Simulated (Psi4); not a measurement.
# wB97M-V/def2-TZVPP run of BHF2 (SMILES FBF), part 2 of 2

Psi4 1.11.

## Step 3: The doublet cation, same level

The input, job.py:

```python
import psi4

psi4.set_memory('1600 MB')
psi4.set_num_threads(1)
psi4.core.set_output_file('run.log', False)

mol = psi4.geometry("""
1 2
F      2.18131087     0.86341587    -0.68389188
B     -0.00359048    -0.05858151     0.04762110
F     -2.07000600     0.99909820    -0.82940080
H     -0.10771439    -1.80393256     1.46567158
units au
symmetry c1
""")

psi4.set_options({
    'basis': 'def2-TZVPP',
    'reference': 'uks',
    'puream': True,
    'e_convergence': 1e-09,
    'd_convergence': 1e-08,
    'scf_type': 'pk',
    'dft_radial_points': 99,
    'dft_spherical_points': 590,
    'maxiter': 200,
})

e = psi4.energy("wb97m-v")
print(f'total energy {e:.8f} hartree = {e * 27.211386:.5f} eV')
for k, v in sorted(psi4.core.scalar_variables().items()):
    print(f'{k:45s} {v:18.10f}')
```

Command:

```
$ python job.py
```

run.log:

```text
=> Loading Basis Set <=

    Name: DEF2-TZVPP
    Role: ORBITAL
    Keyword: BASIS

         ---------------------------------------------------------
                                   SCF
                              UKS Reference
                        1 Threads,   1525 MiB Core
         ---------------------------------------------------------

  ==> Geometry <==

    Molecular point group: c1
    Full point group: C1

    Geometry (in Bohr), charge = 1, multiplicity = 2:

       Center              X                  Y                   Z               Mass
    ------------   -----------------  -----------------  -----------------  -----------------
         F            2.141991252829     0.205163286096    -0.149066380260    18.998403162730
         B           -0.042910097171    -0.716834093904     0.582446599740    11.009305360000
         F           -2.109325617171     0.340845616096    -0.294575300260    18.998403162730
         H           -0.147034007171    -2.462185143904     2.000497079740     1.007825032230

  Running in c1 symmetry.

  Rotational constants: A =      2.47849  B =      0.34987  C =      0.30659 [cm^-1]
  Rotational constants: A =  74303.28517  B =  10488.92028  C =   9191.42545 [MHz]
  Nuclear repulsion =   61.888554693034997

  Charge       = 1
  Multiplicity = 2
  Electrons    = 23
  Nalpha       = 12
  Nbeta        = 11

  ==> Algorithm <==

  SCF Algorithm Type is PK.
  DIIS enabled.
  MOM disabled.
  Fractional occupation disabled.
  Guess Type is SAD.
  Energy threshold   = 1.00e-09
  Density threshold  = 1.00e-08
  Integral threshold = 1.00e-12

  ==> Primary Basis <==

  Basis Set: DEF2-TZVPP
    Blend: DEF2-TZVPP
    Number of shells: 39
    Number of basis functions: 107
    Number of Cartesian functions: 123
    Spherical Harmonics?: true
    Max angular momentum: 3

  ==> DFT Potential <==

   => LibXC <=

    Version 7.1.2

   => Composite Functional: WB97M-V <=

    wB97M-V Hyb-GGA Exchange-Correlation Functional

    Deriv               =              1
    GGA                 =           TRUE
    Meta                =           TRUE

    Exchange Hybrid     =           TRUE
    MP2 Hybrid          =          FALSE

   => Exchange-Correlation Functionals <=

    1.0000   wB97M-V exchange-correlation functional

   => Exact (HF) Exchange <=

    0.8500            HF,LR [omega = 0.3000]
    0.1500               HF

   => LibXC Density Thresholds  <==

    XC_HYB_MGGA_XC_WB97M_V:  1.00E-13

   => VV10 Non-Local Parameters <=

    VV10 B              =     6.0000E+00
    VV10 C              =     1.0000E-02

   => Molecular Quadrature <=

    Radial Scheme          =       TREUTLER
    Pruning Scheme         =           NONE
    Nuclear Scheme         =       TREUTLER

    Blocking Scheme        =         OCTREE
    BS radius alpha        =              1
    Pruning alpha          =              1
    Radial Points          =             99
    Spherical Points       =            590
    Total Points           =         226791
    Total Blocks           =           1713
    Max Points             =            256
    Max Functions          =            105
    Weights Tolerance      =       1.00E-15

  ==> Integral Setup <==

  Using in-core PK algorithm.
   Calculation information:
      Number of atoms:                   4
      Number of AO shells:              39
      Number of primitives:             68
      Number of atomic orbitals:       123
      Number of basis functions:       107

      Integral cutoff                 1.00e-12
      Number of threads:                 1

  Performing in-core PK
  Using 50086593 doubles for integral storage.
  We computed 287623 shell quartets total.
  Whereas there are 304590 unique shell quartets.

  Computing range-separated integrals for PK
  We computed 287623 wK shell quartets total.
  Whereas there are 304590 wK unique shell quartets.

  ==> DiskJK: Disk-Based J/K Matrices <==

    J tasked:                  Yes
    K tasked:                  Yes
    wK tasked:                 Yes
    Omega:               3.000E-01
    Memory [MiB]:             1000
    Schwarz Cutoff:          1E-12

  Cached 9.1% of DFT collocation blocks in 0.125 [GiB].

  Minimum eigenvalue in the overlap matrix is 9.7249836782E-04.
  Reciprocal condition number of the overlap matrix is 1.7505930496E-04.
    Using symmetric orthogonalization.

  ==> Pre-Iterations <==

  SCF Guess: Superposition of Atomic Densities via on-the-fly atomic UHF (no occupation information).

   -------------------------
    Irrep   Nso     Nmo
   -------------------------
     A        107     107
   -------------------------
    Total     107     107
   -------------------------

  ==> Iterations <==

                        Total Energy        Delta E     RMS |[F,P]|

   @UKS iter SAD:  -224.53239224376256   -2.24532e+02   0.00000e+00
   @UKS iter   1:  -224.71217300061861   -1.79781e-01   3.39579e-03 DIIS/ADIIS
   @UKS iter   2:  -224.69958218965675    1.25908e-02   4.51810e-03 DIIS/ADIIS
   @UKS iter   3:  -224.76852827359912   -6.89461e-02   2.21090e-04 DIIS/ADIIS
   @UKS iter   4:  -224.76894331353731   -4.15040e-04   7.44740e-05 DIIS
   @UKS iter   5:  -224.76901408043420   -7.07669e-05   3.03892e-05 DIIS
   @UKS iter   6:  -224.76903837980404   -2.42994e-05   1.54600e-05 DIIS
   @UKS iter   7:  -224.76904436033129   -5.98053e-06   5.25177e-06 DIIS
   @UKS iter   8:  -224.76904514843795   -7.88107e-07   4.10276e-06 DIIS
   @UKS iter   9:  -224.76904525247355   -1.04036e-07   8.05560e-07 DIIS
   @UKS iter  10:  -224.76904526347030   -1.09968e-08   1.33792e-07 DIIS
   @UKS iter  11:  -224.76904526392897   -4.58670e-10   3.72779e-08 DIIS
   @UKS iter  12:  -224.76904526396555   -3.65787e-11   1.43135e-08 DIIS
   @UKS iter  13:  -224.76904526397109   -5.54223e-12   8.62446e-09 DIIS
  Energy and wave function converged.

  ==> Post-Iterations <==

   Electrons on quadrature grid:
      Nalpha   =   12.0000001260 ; deviation = 1.260e-07
      Nbeta    =   11.0000000937 ; deviation = 9.368e-08
      Ntotal   =   23.0000002196 ; deviation = 2.196e-07

   @Spin Contamination Metric:   5.555140376E-03
   @S^2 Expected:                7.500000000E-01
   @S^2 Observed:                7.555551404E-01
   @S   Expected:                5.000000000E-01
   @S   Observed:                5.000000000E-01

    Orbital Energies [Eh]
    ---------------------

    Alpha Occupied:

       1A    -25.286496     2A    -25.286472     3A     -7.379882
       4A     -1.723536     5A     -1.696032     6A     -1.049896
       7A     -0.994621     8A     -0.993915     9A     -0.940313
      10A     -0.885588    11A     -0.881971    12A     -0.873097

    Alpha Virtual:

      13A     -0.242794    14A     -0.134298    15A     -0.108023
      16A     -0.106118    17A     -0.043044    18A     -0.018837
      19A      0.081753    20A      0.107467    21A      0.198015
      22A      0.211315    23A      0.267173    24A      0.267510
      25A      0.310332    26A      0.402567    27A      0.419997
      28A      0.452791    29A      0.494794    30A      0.499231
      31A      0.525147    32A      0.554539    33A      0.580737
      34A      0.599839    35A      0.657174    36A      0.678102
      37A      0.679545    38A      0.844528    39A      0.986954
      40A      1.038319    41A      1.100868    42A      1.372464
      43A      1.408214    44A      1.466332    45A      1.473874
      46A      1.499226    47A      1.551306    48A      1.592993
      49A      1.659245    50A      1.756163    51A      1.785444
      52A      1.859421    53A      1.926868    54A      1.996778
      55A      2.017063    56A      2.117394    57A      2.202029
      58A      2.445811    59A      2.472294    60A      2.512044
      61A      2.584071    62A      2.586334    63A      2.703602
      64A      2.771544    65A      3.060706    66A      3.111784
      67A      3.187705    68A      3.278821    69A      3.318231
      70A      3.410881    71A      3.427011    72A      3.615831
      73A      3.702169    74A      3.811277    75A      3.857927
      76A      3.929761    77A      3.952880    78A      4.013783
      79A      4.367654    80A      4.669048    81A      6.628446
      82A      6.630828    83A      6.640511    84A      6.644564
      85A      6.674100    86A      6.749231    87A      6.785935
      88A      6.813690    89A      6.871986    90A      6.887204
      91A      6.927709    92A      6.938415    93A      7.123883
      94A      7.205324    95A      8.064948    96A      8.158450
      97A      8.185896    98A      8.213009    99A      8.509357
     100A      8.591054   101A      8.630740   102A      8.677055
     103A      8.734813   104A      8.907405   105A     15.677823
     106A     57.150175   107A     57.352741

    Beta Occupied:

       1A    -25.277692     2A    -25.277669     3A     -7.378125
       4A     -1.704131     5A     -1.675766     6A     -1.022885
       7A     -0.962572     8A     -0.940746     9A     -0.931754
      10A     -0.875166    11A     -0.838851

    Beta Virtual:

      12A     -0.552987    13A     -0.234862    14A     -0.126353
      15A     -0.101653    16A     -0.095664    17A     -0.043135
      18A     -0.008165    19A      0.099565    20A      0.111179
      21A      0.204461    22A      0.235653    23A      0.269916
      24A      0.281075    25A      0.313568    26A      0.406754
      27A      0.425208    28A      0.454398    29A      0.501659
      30A      0.503924    31A      0.531724    32A      0.559854
      33A      0.586675    34A      0.599658    35A      0.664028
      36A      0.687047    37A      0.693419    38A      0.859335
      39A      0.991705    40A      1.044335    41A      1.118292
      42A      1.372861    43A      1.418295    44A      1.472132
      45A      1.476001    46A      1.508802    47A      1.560437
      48A      1.601410    49A      1.666676    50A      1.764219
      51A      1.815949    52A      1.877206    53A      1.942162
      54A      2.023366    55A      2.045136    56A      2.122823
      57A      2.211620    58A      2.457113    59A      2.490752
      60A      2.519653    61A      2.592932    62A      2.637342
      63A      2.719304    64A      2.884481    65A      3.121899
      66A      3.177160    67A      3.202564    68A      3.353382
      69A      3.369138    70A      3.463296    71A      3.556699
      72A      3.635993    73A      3.732493    74A      3.887413
      75A      3.948351    76A      3.985483    77A      4.032787
      78A      4.099911    79A      4.454077    80A      4.748561
      81A      6.641503    82A      6.644706    83A      6.662111
      84A      6.667166    85A      6.696922    86A      6.769559
      87A      6.791757    88A      6.824559    89A      6.891373
      90A      6.908904    91A      6.947978    92A      6.948621
      93A      7.145948    94A      7.229154    95A      8.095179
      96A      8.184832    97A      8.222166    98A      8.240635
      99A      8.525385   100A      8.604681   101A      8.655153
     102A      8.703324   103A      8.758185   104A      8.942313
     105A     15.680847   106A     57.158264   107A     57.360777

    Final Occupation by Irrep:
              A
    DOCC [    11 ]
    SOCC [     1 ]
    NA   [    12 ]
    NB   [    11 ]

  @UKS Final Energy:  -224.76904526397109

   => Energetics <=

    Nuclear Repulsion Energy =             61.8885546930349975
    One-Electron Energy =                -426.9648981568429917
    Two-Electron Energy =                 158.5137459459027411
    DFT Exchange-Correlation Energy =     -18.3041338829830309
    Empirical Dispersion Energy =           0.0000000000000000
    VV10 Nonlocal Energy =                  0.0976861369171591
    Total Energy =                       -224.7690452639710941

  UHF NO Occupations:
  HONO-2 :   10  A 1.9989213
  HONO-1 :   11  A 1.9984294
  HONO-0 :   12  A 1.0000000
  LUNO+0 :   13  A 0.0015706
  LUNO+1 :   14  A 0.0010787
  LUNO+2 :   15  A 0.0000434
  LUNO+3 :   16  A 0.0000242

Computation Completed

Properties will be evaluated at   0.000000,   0.000000,   0.000000 [a0]

Properties computed using the SCF density matrix

 Multipole Moments:

 ------------------------------------------------------------------------------------
     Multipole            Electronic (a.u.)      Nuclear  (a.u.)        Total (a.u.)
 ------------------------------------------------------------------------------------

 L = 1.  Multiply by 2.5417464519 to convert [e a0] to [Debye]
 Dipole X            :         -0.0005323           -0.0675938           -0.0681260
 Dipole Y            :         -0.0086595           -1.1322755           -1.1409350
 Dipole Z            :          0.0070734            0.9199550            0.9270284
 Magnitude           :                                                    1.4716506

 ------------------------------------------------------------------------------------

	total time  =         48 seconds =       0.80 minutes
```

On the terminal:

```text
total energy -224.76904526 hartree = -6116.27725 eV
CURRENT ENERGY                                   -224.7690452640
CURRENT REFERENCE ENERGY                         -224.7690452640
DD SOLVATION ENERGY                                 0.0000000000
DFT FUNCTIONAL TOTAL ENERGY                      -224.7690452640
DFT TOTAL ENERGY                                 -224.7690452640
DFT VV10 ENERGY                                     0.0976861369
DFT XC ENERGY                                     -18.3041338830
GRID ELECTRONS ALPHA                               12.0000001260
GRID ELECTRONS BETA                                11.0000000937
GRID ELECTRONS TOTAL                               23.0000002196
NUCLEAR REPULSION ENERGY                           61.8885546930
ONE-ELECTRON ENERGY                              -426.9648981568
PCM POLARIZATION ENERGY                             0.0000000000
PE ENERGY                                           0.0000000000
SCF ITERATION ENERGY                             -224.7690452640
SCF ITERATIONS                                     13.0000000000
SCF TOTAL ENERGY                                 -224.7690452640
TWO-ELECTRON ENERGY                               158.5137459459
XC GRID RADIAL POINTS                              99.0000000000
XC GRID SPHERICAL POINTS                          590.0000000000
XC GRID TOTAL POINTS                           226791.0000000000
```

Wall time 49 s (1 thread of Intel Xeon 6975P-C (Granite Rapids), shared host); peak memory 0.73 GiB.

## Step 4: What came out

What follows sums up all 2 parts.

Level: wB97M-V/def2-TZVPP.

| quantity | value |
| --- | --- |
| singlet BHF2: total energy | -225.28979 Eh |
| singlet BHF2: dipole moment | 0.87 D |
| singlet BHF2: HOMO energy | -13.27 eV |
| singlet BHF2: LUMO energy | 1.61 eV |
| singlet BHF2: HOMO–LUMO gap | 14.88 eV |
| doublet cation: total energy | -224.76905 Eh |
| doublet cation: HOMO energy (highest over α and β) | -22.83 eV |
| doublet cation: LUMO energy (lowest over α and β) | -15.05 eV |
| doublet cation: ⟨S²⟩ | 0.756 |
| vertical ionisation energy (to the doublet cation) | 14.170 eV |

**Reading.** Removing an electron at fixed nuclei costs 14.17 eV (327 kcal/mol). −ε(HOMO) before ionisation, 13.27 eV, is 0.90 eV below this ionisation energy.
